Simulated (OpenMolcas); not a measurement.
**One shape, several levels: SiH2F (SMILES F[SiH2])**

We compute a comparison of 6 runs (U-r2SCAN/STO-3G, UB3LYP/STO-3G, UM06-2X/STO-3G, UPBE/STO-3G, USVWN5/STO-3G, ROMP2/STO-3G) of SiH2F. 

The calculation is run with OpenMolcas 26.06.

## Step 1: The system as given

SiH2F has 4 atoms, charge 0, and is taken as a doublet. As SMILES, `F[SiH2]`. The Si2–H3 distance was set to 2.895 Å, away from the relaxed value. At this shape the atoms don't form one bonded unit as the SMILES string has it.

Bond lengths: F1–Si2 1.621 Å, Si2–H4 1.448 Å. Angles: F1–Si2–H4 104.7°.

## Step 2: A single-point energy at U-r2SCAN/STO-3G (run 1)

Contents of job.input:

```
* FH2Si Kohn-Sham DFT
>>> EXPORT MOLCAS_PRINT=2
&GATEWAY
BasLib = $CurrDir
Coord
4
bohr
F      4.35272146    -0.55915484    -0.77618611
Si     1.84365649    -2.28345434    -0.43860543
H     -2.30533359     1.28221697    -0.49442794
H      2.33241526    -3.78809208     1.79295325
Basis = STO-3G
Group = NoSym
&SEWARD
GridInput
Grid=UltraFine
End of Grid
&SCF
UHF
Spin = 2
KSDFT = 2
1.0 MGGA_X_R2SCAN
1.0 MGGA_C_R2SCAN
Thresholds = 1e-10 1e-07 1e-07 1e-05
PrOrbitals = 1 1
```

The basis set STO-3G is read from a file made from the Basis Set Exchange's data (not shown).

Command:

```console
$ export MOLCAS_MEM=1860
$ pymolcas job.input > job.log
```

Output:

```text
--- Start Module: gateway ---
[...]
--- Stop Module: gateway /rc=_RC_ALL_IS_WELL_ ---
--- Start Module: seward ---
[...]
      Basis functions           16
--- Stop Module: seward /rc=_RC_ALL_IS_WELL_ ---
--- Start Module: scf ---
[...]
       Convergence after  18 Iterations
[...]
::    Total KS-DFT energy                            -385.4858903082
[...]
      Total spin, S                                     0.5176868493
[...]
      Total electronic charge=   25.000000
      Total            charge=   -0.000000
[...]
      Dipole Moment (debye):
      Origin of the operator (angstrom)=    1.4507   -0.8321   -0.2777
                   X=  6.1757E-01               Y= -3.3873E-01               Z=  1.2480E-01           Total=  7.1534E-01
      Quadrupole Moment (debye*angstrom):
[...]
--- Stop Module: scf /rc=_RC_ALL_IS_WELL_ ---
[...]
```

Wall time 9 s (1 thread of Intel Xeon Platinum 8488C (Sapphire Rapids), shared host); peak memory 0.37 GiB.

## Step 3: A single-point energy at UB3LYP/STO-3G (run 2)

Contents of job.input:

```
&gateway
 baslib=$CurrDir
 coord
 4
 bohr
 F      4.35272146    -0.55915484    -0.77618611
 Si     1.84365649    -2.28345434    -0.43860543
 H     -2.30533359     1.28221697    -0.49442794
 H      2.33241526    -3.78809208     1.79295325
 basis=STO-3G
 group=NoSym

&seward
 gridinput
 Grid=UltraFine
 End of Grid

&scf
 uhf
 spin=2
 ksdft=B3LYP
 thresholds=1e-10 1e-07 1e-07 1e-05
 prorbitals=1 1
```

The basis set STO-3G is read from a file made from the Basis Set Exchange's data (not shown).

Command:

```console
$ export MOLCAS_MEM=1860
$ pymolcas job.input > job.log
```

Output:

```text
--- Start Module: gateway ---
[...]
--- Stop Module: gateway /rc=_RC_ALL_IS_WELL_ ---
--- Start Module: seward ---
[...]
      Basis functions           16
--- Stop Module: seward /rc=_RC_ALL_IS_WELL_ ---
--- Start Module: scf ---
[...]
       Convergence after  20 Iterations
[...]
::    Total KS-DFT energy                            -385.5317392122
[...]
      Total spin, S                                     0.5117870718
[...]
      Total electronic charge=   25.000000
      Total            charge=   -0.000000
[...]
      Dipole Moment (debye):
      Origin of the operator (angstrom)=    1.4507   -0.8321   -0.2777
                   X=  5.3104E-01               Y= -3.5203E-01               Z=  1.3022E-01           Total=  6.5030E-01
      Quadrupole Moment (debye*angstrom):
[...]
--- Stop Module: scf /rc=_RC_ALL_IS_WELL_ ---
[...]
```

It took 7.8 s on 1 thread of Intel Xeon Platinum 8488C (Sapphire Rapids), shared host; peak memory 0.37 GiB.

Runs 3 to 5 aren't shown in full; the table further down has their settings and results.

## Step 4: The energy at ROMP2/STO-3G (run 6)

Contents of job.inp:

```
&GATEWAY
 BasLib
 $CurrDir
 Coord
 4
 bohr
 F      4.35272146    -0.55915484    -0.77618611
 Si     1.84365649    -2.28345434    -0.43860543
 H     -2.30533359     1.28221697    -0.49442794
 H      2.33241526    -3.78809208     1.79295325
 Basis
 STO-3G
 Group
 NoSym

&SEWARD

&SCF
 UHF
 Spin
 2
 Thresholds
 1e-10 1e-07 1e-07 1e-05
 PrOrbitals
 1 1

&RASSCF
 FileOrb
 $Project.UnaOrb
 Spin
 2
 Nactel
 1 0 0
 Inactive
 12
 Ras2
 1
 OutOrbitals
 Canonical
 OrbListing
 Nothing

&CASPT2
 IPEA
 0.0
 Frozen
 6
```

The basis set STO-3G is read from a file made from the Basis Set Exchange's data (not shown).

Command:

```console
$ export MOLCAS_MEM=1860
$ pymolcas job.inp > job.log
```

Output:

```text
--- Start Module: gateway ---
[...]
--- Stop Module: gateway /rc=_RC_ALL_IS_WELL_ ---
[...]
      Basis functions           16
[...]
       Convergence after  20 Iterations
[...]
::    Total SCF energy                               -384.6319155445
[...]
      Total spin, S                                     0.5584113076
[...]
--- Start Module: rasscf ---
[...]
      Number of active orbitals                  1
[...]
      Spin quantum number                      0.5
[...]
      Active orbitals                            1
[...]
      Number of CSFs                             1
[...]
      Number of root(s) required                 1
[...]
      Convergence after  9 iterations
[...]
      printout of CI-coefficients larger than  0.05 for root  1
      energy=    -384.630664
      conf/sym  1     Coeff  Weight
             1  u   1.00000 1.00000
      Natural orbitals and occupation numbers for root  1
      sym 1:   1.000000
      ************************************************************************************************************************
      *                                                    Final results                                                     *
[...]
::    RASSCF root number  1 Total energy:   -384.63066445
[...]
      Total electronic charge=   25.000000
      Total            charge=   -0.000000
[...]
      Dipole Moment (debye):
      Origin of the operator (angstrom)=    1.4507   -0.8321   -0.2777
                   X= -2.9116E-01               Y= -4.5328E-01               Z=  2.6440E-01           Total=  6.0012E-01
      Quadrupole Moment (debye*angstrom):
[...]
--- Stop Module: rasscf /rc=_RC_ALL_IS_WELL_ ---
--- Start Module: caspt2 ---
[...]
 ###    WARNING: User changed nr of frozen orbitals.                         ###
 ###############################################################################
[...]
      E2 (Variational):          -0.0517287567
      Total energy:            -384.6823932090
[...]
      Reference weight:           0.97044
[...]
::    CASPT2 Root  1     Total energy:   -384.68239321
[...]
--- Stop Module: caspt2 /rc=_RC_ALL_IS_WELL_ ---
[...]
```

It took 3 s on 1 thread of Intel Xeon Platinum 8488C (Sapphire Rapids), shared host; peak memory 0.37 GiB.

## Step 5: The series

```tsv
run	level	integration grid	frozen core orbitals	energy (Eh)	dipole moment (D)	HOMO energy (eV)	LUMO energy (eV)	wall time
1	U-r2SCAN/STO-3G	UltraFine	–	-385.485890	0.72	-1.86	0.68	9 s
2	UB3LYP/STO-3G	UltraFine	–	-385.531739	0.65	-2.70	1.12	7.8 s
3	UM06-2X/STO-3G	UltraFine	–	-385.537805	0.32	-4.03	2.67	7.8 s
4	UPBE/STO-3G	UltraFine	–	-385.271438	0.71	-1.46	0.68	6 s
5	USVWN5/STO-3G	UltraFine	–	-383.655961	0.97	-1.42	0.39	4.5 s
6	ROMP2/STO-3G	–	6	-384.682393	–	–	–	3 s
```

## Step 6: What came out

```
           quantity          value
run 6: total energy  -384.68239 Eh
```

**Reading.** Among the runs that give it from their own density at one geometry, the dipole moment runs from 0.32 D (UM06-2X/STO-3G) to 0.97 D (USVWN5/STO-3G). Totals of different functionals can't be ranked against each other. In runs 1, 2, 3, 4, 5, 6 the basis is minimal, so dipoles, gaps and forces are rough. All runs together took 38 s, the longest 9 s.
